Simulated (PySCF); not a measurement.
PySCF input file for pyrrole (C4H5N), SMILES c1cc[nH]c1, HF/def2-TZVP. The structure is a stationary point at B3LYP-D3(BJ)/def2-SVP.

```python
import numpy as np
from pyscf import gto, scf, dft, lo
from pyscf.data import radii
from pyscf.prop.polarizability import rks as pol

mol = gto.M(
    atom='''
    C     0.00000000    0.71347088    0.98575040
    C     0.00000000   -0.71347098    0.98575032
    C     0.00000000   -1.12484815   -0.33420508
    N     0.00000000    0.00000007   -1.12227927
    C     0.00000000    1.12484819   -0.33420496
    H     0.00000000    1.36667344    1.85613763
    H     0.00000000   -1.36667366    1.85613748
    H     0.00000000   -2.12091706   -0.77078295
    H     0.00000000    0.00000012   -2.13329864
    H     0.00000000    2.12091715   -0.77078271
    ''',
    basis='def2-TZVP',
    charge=0,
    spin=0,
    symmetry=True,
    max_memory=1600,
    verbose=4,
)
mf = scf.RHF(mol).density_fit(auxbasis='def2-universal-jkfit')
mf.conv_tol = 1e-10
mf.max_cycle = 100
mf.kernel()
mf.analyze()

# [left out here: the lines that compute and print the populations, bond orders and multipoles]
```

Program output:

```
PySCF version 2.14.0

[INPUT] verbose = 4
[INPUT] num. atoms = 10
[INPUT] num. electrons = 36
[INPUT] charge = 0
[INPUT] spin (= nelec alpha-beta = 2S) = 0
[INPUT] symmetry True subgroup None
[INPUT] Mole.unit = angstrom
[INPUT] Symbol           X                Y                Z      unit          X                Y                Z       unit  Magmom
[INPUT]  1 C      0.000000000000   0.713470880000   0.985750400000 AA    0.000000000000   1.348264561052   1.862798283180 Bohr   0.0
[INPUT]  2 C      0.000000000000  -0.713470980000   0.985750320000 AA    0.000000000000  -1.348264750025   1.862798132002 Bohr   0.0
[INPUT]  3 C      0.000000000000  -1.124848150000  -0.334205080000 AA    0.000000000000  -2.125654935224  -0.631556070638 Bohr   0.0
[INPUT]  4 N      0.000000000000   0.000000070000  -1.122279270000 AA    0.000000000000   0.000000132281  -2.120800455577 Bohr   0.0
[INPUT]  5 C      0.000000000000   1.124848190000  -0.334204960000 AA    0.000000000000   2.125655010813  -0.631555843871 Bohr   0.0
[INPUT]  6 H      0.000000000000   1.366673440000   1.856137630000 AA    0.000000000000   2.582638503317   3.507591770199 Bohr   0.0
[INPUT]  7 H      0.000000000000  -1.366673660000   1.856137480000 AA    0.000000000000  -2.582638919057   3.507591486740 Bohr   0.0
[INPUT]  8 H      0.000000000000  -2.120917060000  -0.770782950000 AA    0.000000000000  -4.007952376318  -1.456568676984 Bohr   0.0
[INPUT]  9 H      0.000000000000   0.000000120000  -2.133298640000 AA    0.000000000000   0.000000226767  -4.031350171507 Bohr   0.0
[INPUT] 10 H      0.000000000000   2.120917150000  -0.770782710000 AA    0.000000000000   4.007952546393  -1.456568223450 Bohr   0.0

nuclear repulsion = 160.467528959915
point group symmetry = C2v
symmetry origin: [ 0.00000000e+00  6.29908708e-09 -3.08395285e-17]
symmetry axis x: [1. 0. 0.]
symmetry axis y: [0.00000000e+00 1.00000000e+00 2.10229052e-07]
symmetry axis z: [ 0.00000000e+00 -2.10229052e-07  1.00000000e+00]
num. orbitals of irrep A1 = 70
num. orbitals of irrep A2 = 25
num. orbitals of irrep B1 = 30
num. orbitals of irrep B2 = 60
number of shells = 75
number of NR pGTOs = 270
number of NR cGTOs = 185
basis = def2-TZVP
ecp = {}


******** <class 'pyscf.df.df_jk.DFSymAdaptedRHF'> ********
method = DFSymAdaptedRHF
initial guess = minao
damping factor = 0
level_shift factor = 0
DIIS = <class 'pyscf.scf.diis.CDIIS'>
diis_start_cycle = 1
diis_space = 8
diis_damp = 0
SCF conv_tol = 1e-10
SCF conv_tol_grad = None
SCF max_cycles = 100
direct_scf = False
Freeze 0 electrons in irreps []
    36 free electrons in irreps A1 A2 B1 B2
Set gradient conv threshold to 1e-05
Initial guess from minao.
******** <class 'pyscf.df.df.DF'> ********
auxbasis = def2-universal-jkfit
init E= -210.294303214992
HOMO (A2) = -0.185310559739994  LUMO (B1) = 0.0935756333737811  gap/eV = 7.58888
cycle= 1 E= -208.825313786292  delta_E= 1.47  |g|= 0.414  |ddm|=  2.4
HOMO (A2) = -0.310269051485142  LUMO (A1) = 0.10968516156052  gap/eV = 11.42754
cycle= 2 E= -208.877152723025  delta_E= -0.0518  |g|= 0.185  |ddm|= 0.421
HOMO (A2) = -0.296068258306205  LUMO (A1) = 0.136357360155174  gap/eV = 11.76690
cycle= 3 E= -208.884478623571  delta_E= -0.00733  |g|= 0.0857  |ddm|= 0.182
HOMO (A2) = -0.29519570835027  LUMO (A1) = 0.134314142379054  gap/eV = 11.68756
cycle= 4 E= -208.886522877481  delta_E= -0.00204  |g|= 0.00841  |ddm|= 0.0928
HOMO (A2) = -0.296259112265012  LUMO (A1) = 0.133725493039805  gap/eV = 11.70048
cycle= 5 E= -208.88656082867  delta_E= -3.8e-05  |g|= 0.00278  |ddm|= 0.0223
HOMO (A2) = -0.295810750310243  LUMO (A1) = 0.133829646233046  gap/eV = 11.69111
cycle= 6 E= -208.886568385195  delta_E= -7.56e-06  |g|= 0.00146  |ddm|= 0.00714
HOMO (A2) = -0.29597182835269  LUMO (A1) = 0.133903709101951  gap/eV = 11.69751
cycle= 7 E= -208.886570063888  delta_E= -1.68e-06  |g|= 0.000563  |ddm|= 0.00265
HOMO (A2) = -0.295938314880923  LUMO (A1) = 0.133943292236125  gap/eV = 11.69767
cycle= 8 E= -208.886570472541  delta_E= -4.09e-07  |g|= 0.000116  |ddm|= 0.00181
HOMO (A2) = -0.295939085754995  LUMO (A1) = 0.133943948621521  gap/eV = 11.69771
cycle= 9 E= -208.886570486268  delta_E= -1.37e-08  |g|= 2.68e-05  |ddm|= 0.000355
HOMO (A2) = -0.295944625051104  LUMO (A1) = 0.133944529452911  gap/eV = 11.69788
cycle= 10 E= -208.886570486809  delta_E= -5.41e-10  |g|= 1.55e-05  |ddm|= 6.1e-05
HOMO (A2) = -0.295943385536349  LUMO (A1) = 0.13394408159197  gap/eV = 11.69783
cycle= 11 E= -208.886570486908  delta_E= -9.95e-11  |g|= 3.27e-06  |ddm|= 2.63e-05
HOMO (A2) = -0.295943554294907  LUMO (A1) = 0.133943941470719  gap/eV = 11.69783
Extra cycle  E= -208.886570486914  delta_E= -6.03e-12  |g|= 1.52e-06  |ddm|= 6.47e-06
converged SCF energy = -208.886570486914
**** SCF Summaries ****
Total Energy =                        -208.886570486914110
Nuclear Repulsion Energy =             160.467528959915370
One-electron Energy =                 -599.607027361463679
Two-electron Energy =                  230.252927914634199
[...]
pop of  0 C 4pz           0.00070
pop of  0 C 3dxy          0.00128
pop of  0 C 3dyz          0.00132
pop of  0 C 3dz^2         0.00319
pop of  0 C 3dxz          0.00118
pop of  0 C 3dx2-y2       0.00270
pop of  0 C 4dxy          0.00009
pop of  0 C 4dyz          0.00081
pop of  0 C 4dz^2         0.00021
pop of  0 C 4dxz          0.00007
pop of  0 C 4dx2-y2       0.00020
pop of  0 C 4f-3          0.00042
pop of  0 C 4f-2          0.00004
pop of  0 C 4f-1          0.00094
pop of  0 C 4f+0          0.00033
pop of  0 C 4f+1          0.00016
pop of  0 C 4f+2          0.00040
pop of  0 C 4f+3          0.00023
pop of  1 C 1s            1.99999
pop of  1 C 2s            0.97574
pop of  1 C 3s            0.00355
pop of  1 C 4s            0.00037
pop of  1 C 5s            0.00010
pop of  1 C 2px           1.09091
pop of  1 C 2py           1.02966
pop of  1 C 2pz           1.05235
pop of  1 C 3px           0.00889
pop of  1 C 3py           0.00465
pop of  1 C 3pz           0.00442
pop of  1 C 4px           0.00015
pop of  1 C 4py           0.00042
pop of  1 C 4pz           0.00070
pop of  1 C 3dxy          0.00128
pop of  1 C 3dyz          0.00132
pop of  1 C 3dz^2         0.00319
pop of  1 C 3dxz          0.00118
pop of  1 C 3dx2-y2       0.00270
pop of  1 C 4dxy          0.00009
pop of  1 C 4dyz          0.00081
pop of  1 C 4dz^2         0.00021
pop of  1 C 4dxz          0.00007
pop of  1 C 4dx2-y2       0.00020
pop of  1 C 4f-3          0.00042
pop of  1 C 4f-2          0.00004
pop of  1 C 4f-1          0.00094
pop of  1 C 4f+0          0.00033
pop of  1 C 4f+1          0.00016
pop of  1 C 4f+2          0.00040
pop of  1 C 4f+3          0.00023
pop of  2 C 1s            1.99999
pop of  2 C 2s            0.97166
pop of  2 C 3s            0.00389
pop of  2 C 4s            0.00045
pop of  2 C 5s            0.00014
pop of  2 C 2px           1.07925
pop of  2 C 2py           0.98000
pop of  2 C 2pz           0.98725
pop of  2 C 3px           0.01050
pop of  2 C 3py           0.00464
pop of  2 C 3pz           0.00555
pop of  2 C 4px           0.00016
pop of  2 C 4py           0.00072
pop of  2 C 4pz           0.00048
pop of  2 C 3dxy          0.00146
pop of  2 C 3dyz          0.00314
pop of  2 C 3dz^2         0.00190
pop of  2 C 3dxz          0.00326
pop of  2 C 3dx2-y2       0.00251
pop of  2 C 4dxy          0.00024
pop of  2 C 4dyz          0.00060
pop of  2 C 4dz^2         0.00048
pop of  2 C 4dxz          0.00006
pop of  2 C 4dx2-y2       0.00016
pop of  2 C 4f-3          0.00058
pop of  2 C 4f-2          0.00003
pop of  2 C 4f-1          0.00033
pop of  2 C 4f+0          0.00061
pop of  2 C 4f+1          0.00023
pop of  2 C 4f+2          0.00060
pop of  2 C 4f+3          0.00024
pop of  3 N 1s            1.99999
pop of  3 N 2s            1.19915
pop of  3 N 3s            0.00284
pop of  3 N 4s            0.00083
pop of  3 N 5s            0.00002
pop of  3 N 2px           1.58492
pop of  3 N 2py           1.18227
pop of  3 N 2pz           1.21612
pop of  3 N 3px           0.01302
pop of  3 N 3py           0.00269
pop of  3 N 3pz           0.00242
pop of  3 N 4px           0.00029
pop of  3 N 4py           0.00050
pop of  3 N 4pz           0.00147
pop of  3 N 3dxy          0.00155
pop of  3 N 3dyz          0.00254
pop of  3 N 3dz^2         0.00222
pop of  3 N 3dxz          0.00063
pop of  3 N 3dx2-y2       0.00230
pop of  3 N 4dxy          0.00000
pop of  3 N 4dyz          0.00015
pop of  3 N 4dz^2         0.00035
pop of  3 N 4dxz          0.00016
pop of  3 N 4dx2-y2       0.00034
pop of  3 N 4f-3          0.00028
pop of  3 N 4f-2          0.00001
pop of  3 N 4f-1          0.00004
pop of  3 N 4f+0          0.00096
pop of  3 N 4f+1          0.00016
pop of  3 N 4f+2          0.00067
pop of  3 N 4f+3          0.00031
pop of  4 C 1s            1.99999
pop of  4 C 2s            0.97166
pop of  4 C 3s            0.00389
pop of  4 C 4s            0.00045
pop of  4 C 5s            0.00014
pop of  4 C 2px           1.07925
pop of  4 C 2py           0.98000
pop of  4 C 2pz           0.98725
pop of  4 C 3px           0.01050
pop of  4 C 3py           0.00464
pop of  4 C 3pz           0.00555
pop of  4 C 4px           0.00016
pop of  4 C 4py           0.00072
pop of  4 C 4pz           0.00048
pop of  4 C 3dxy          0.00146
pop of  4 C 3dyz          0.00314
pop of  4 C 3dz^2         0.00190
pop of  4 C 3dxz          0.00326
pop of  4 C 3dx2-y2       0.00251
pop of  4 C 4dxy          0.00024
pop of  4 C 4dyz          0.00060
pop of  4 C 4dz^2         0.00048
pop of  4 C 4dxz          0.00006
pop of  4 C 4dx2-y2       0.00016
pop of  4 C 4f-3          0.00058
pop of  4 C 4f-2          0.00003
pop of  4 C 4f-1          0.00033
pop of  4 C 4f+0          0.00061
pop of  4 C 4f+1          0.00023
pop of  4 C 4f+2          0.00060
pop of  4 C 4f+3          0.00024
pop of  5 H 1s            0.87864
pop of  5 H 2s            0.00566
pop of  5 H 3s            0.00207
pop of  5 H 2px           0.00016
pop of  5 H 2py           0.00050
pop of  5 H 2pz           0.00081
pop of  6 H 1s            0.87864
pop of  6 H 2s            0.00566
pop of  6 H 3s            0.00207
pop of  6 H 2px           0.00016
pop of  6 H 2py           0.00050
pop of  6 H 2pz           0.00081
pop of  7 H 1s            0.87140
pop of  7 H 2s            0.00640
pop of  7 H 3s            0.00235
pop of  7 H 2px           0.00025
pop of  7 H 2py           0.00123
pop of  7 H 2pz           0.00024
pop of  8 H 1s            0.73450
pop of  8 H 2s            0.00718
pop of  8 H 3s            0.00418
pop of  8 H 2px           0.00132
pop of  8 H 2py           0.00007
pop of  8 H 2pz           0.00102
pop of  9 H 1s            0.87140
pop of  9 H 2s            0.00640
pop of  9 H 3s            0.00235
pop of  9 H 2px           0.00025
pop of  9 H 2py           0.00123
pop of  9 H 2pz           0.00024
 [note: PySCF takes these on meta-Lowdin orbitals]
 ** Mulliken atomic charges  **
charge of    0C =     -0.18546
charge of    1C =     -0.18546
charge of    2C =     -0.06110
charge of    3N =     -0.21918
charge of    4C =     -0.06110
charge of    5H =      0.11216
charge of    6H =      0.11216
charge of    7H =      0.11813
charge of    8H =      0.25173
charge of    9H =      0.11813
Dipole moment(X, Y, Z, Debye):  0.00000,  0.00000, -1.93929
Mulliken charges [-0.179  -0.179  -0.0593 -0.3215 -0.0593  0.1286  0.1286  0.1451  0.2508
  0.1451] spin [0. 0. 0. 0. 0. 0. 0. 0. 0. 0.]
lowdin charges [-0.2018 -0.2018 -0.2223  0.1443 -0.2223  0.1311  0.1311  0.1273  0.1872
  0.1273] spin [0. 0. 0. 0. 0. 0. 0. 0. 0. 0.]
meta_lowdin charges [-0.1855 -0.1855 -0.0611 -0.2192 -0.0611  0.1122  0.1122  0.1181  0.2517
  0.1181] spin [0. 0. 0. 0. 0. 0. 0. 0. 0. 0.]
IAO charges [-0.2174 -0.2174 -0.0755 -0.2822 -0.0755  0.1419  0.1419  0.1483  0.2876
  0.1483] spin [0. 0. 0. 0. 0. 0. 0. 0. 0. 0.]
bond order C1-C2: Mayer 1.319, Wiberg (Lowdin) 1.442
bond order C1-C3: Mayer 0.009, Wiberg (Lowdin) 0.296
bond order C2-C3: Mayer 1.684, Wiberg (Lowdin) 1.749
bond order C1-N4: Mayer -0.005, Wiberg (Lowdin) 0.239
bond order C2-N4: Mayer -0.005, Wiberg (Lowdin) 0.239
bond order C3-N4: Mayer 1.164, Wiberg (Lowdin) 1.482
bond order C1-C5: Mayer 1.684, Wiberg (Lowdin) 1.749
bond order C2-C5: Mayer 0.009, Wiberg (Lowdin) 0.296
bond order C3-C5: Mayer 0.076, Wiberg (Lowdin) 0.322
bond order N4-C5: Mayer 1.164, Wiberg (Lowdin) 1.482
bond order C1-H6: Mayer 0.975, Wiberg (Lowdin) 0.860
bond order C2-H7: Mayer 0.975, Wiberg (Lowdin) 0.860
bond order C3-H8: Mayer 0.961, Wiberg (Lowdin) 0.877
bond order N4-H9: Mayer 0.920, Wiberg (Lowdin) 0.878
bond order C5-H10: Mayer 0.961, Wiberg (Lowdin) 0.877
dipole / D [ 0.      0.     -1.9393] traceless quadrupole (Buckingham) / D A [[-9.6881  0.      0.    ]
 [ 0.      2.4246 -0.    ]
 [ 0.     -0.      7.2635]]
ESP charges [-0.2184 -0.2184 -0.2809 -0.0975 -0.2809  0.187   0.187   0.2096  0.3028
  0.2096]
Isotropic polarizability 49.1460091833
Polarizability anisotropy 24.3441950272
```

The run converged.
